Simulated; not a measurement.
We consider zinc-blende HgSe, described by Hartree–Fock (plane waves, PAW).

Numerical settings: plane-wave cutoff 460 eV, 8×8×8 k mesh, Fermi–Dirac smearing 0.01 eV, scalar-relativistic PAW data made under PBE.

On both sides of the equilibrium volume: at 30.618 Å³/atom the pressure is 1.34 GPa and the direct gap at Γ 5.398 eV; at 32.188 Å³/atom they are -1.17 GPa and 5.243 eV. The fitted bulk modulus is 49.7 GPa.

Question: Work out the volume deformation potential of this gap and its pressure coefficient, in two ways.

Answer: a_V = dE_g/d ln V = (5.243 − 5.398)/ln(32.188/30.618) = -3.10 eV. Since dP = −B d ln V, dE_g/dP = −a_V/B = 62 meV/GPa. Straight from the pressures: (5.398 − 5.243)/(1.34 − (-1.17)) = 62 meV/GPa. At this level and over this range the gap at Γ widens under pressure.

Spin–orbit coupling is not included; it would split the valence-band top at Γ and narrow this gap somewhat.

Note: the cell is over a tenth larger in volume than the published one, an overestimate by Hartree–Fock. The wide gap is also the level's own: real zinc-blende HgSe is a semimetal with an inverted band order at Γ.

The program is a first-principles code.
